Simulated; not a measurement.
One arrangement of a pair

The pair of HF (SMILES F, atoms 1–2) and CH₂F₂ (SMILES FCF, atoms 3–7), both closed shells, in one local arrangement (a lower one may exist), relaxed at PBE0-D4/def2-TZVP:

```tsv
atom	x (Å)	y (Å)	z (Å)
F1	-0.1025	-0.5552	-2.3462
H2	-0.1443	0.1737	-1.7751
F3	0.0341	0.9818	-0.1297
C4	0.1086	0.0276	0.8524
F5	-1.1041	-0.0807	1.4190
H6	0.3793	-0.9204	0.3832
H7	0.8290	0.3732	1.5962
```

Basis: def2-TZVPPD, with def2-QZVPPD for the basis limit; cores frozen in the correlated methods. B3LYP uses VWN-RPA correlation. Extrapolation: Hartree–Fock as exp(−7.88 √X), correlation as X^−2.97. Interaction energies count from these two fragments, frozen as in the pair, with the counterpoise correction; negative means bound.

Task: What is the interaction energy by CCSD(T) at an estimated basis limit (MP2 extrapolated from triple and quadruple zeta, plus CCSD(T) − MP2 in triple zeta)? (An estimate is asked for; the value comes from the calculation.)

Result: Computed: -17.4 kJ/mol. Hartree–Fock alone gives -12.1 kJ/mol at the basis limit. It counts from the two fragments frozen as in the pair.

The same quantity by other methods in triple zeta, and each one's difference from that estimate:
| method | E_int (kJ/mol) | difference |
| --- | --- | --- |
| PBE-D4 | -17.2 | 0.2 |
| revPBE-D4 | -13.2 | 4.2 |
| BLYP-D4 | -15.7 | 1.7 |
| r2SCAN-D4 | -18.9 | -1.5 |
| B97M-V | -17.8 | -0.4 |
| PBE0-D4 | -17.4 | 0.0 |
| B3LYP-D4 | -17.3 | 0.1 |
| HSE06-D4 | -17.3 | 0.1 |
| wB97X-V | -17.4 | 0.0 |
| wB97M-V | -17.4 | 0.0 |
| B2PLYP | -15.6 | 1.8 |
| HF | -12.0 | 5.4 |
| MP2 | -15.1 | 2.3 |
| CCSD | -14.9 | 2.5 |
| CCSD(T) | -15.6 | 1.8 |
Differences are method less estimate.

Task: Which atoms make the shortest contact between the fragments?

Result: H2 and F3, 1.84 Å apart.

Basis-set superposition shift (counterpoise-corrected less uncorrected): CCSD(T) 2.4; MP2 2.3; HF 0.2; PBE0-D4 0.2; wB97M-V 0.3 kJ/mol.

The T1 diagnostic stays at or below 0.012.

For scale, one of the runs: CCSD(T)/def2-TZVPPD, 208 basis functions, launched by `dft run in.yaml --threads 4 --pin off --events-out ev --progress --plain --max-ram 9574MiB`. The run took 21 s on 4 CPU threads of an Intel Xeon 6975P-C (shared host), with 3.4 GiB of host memory at its peak.
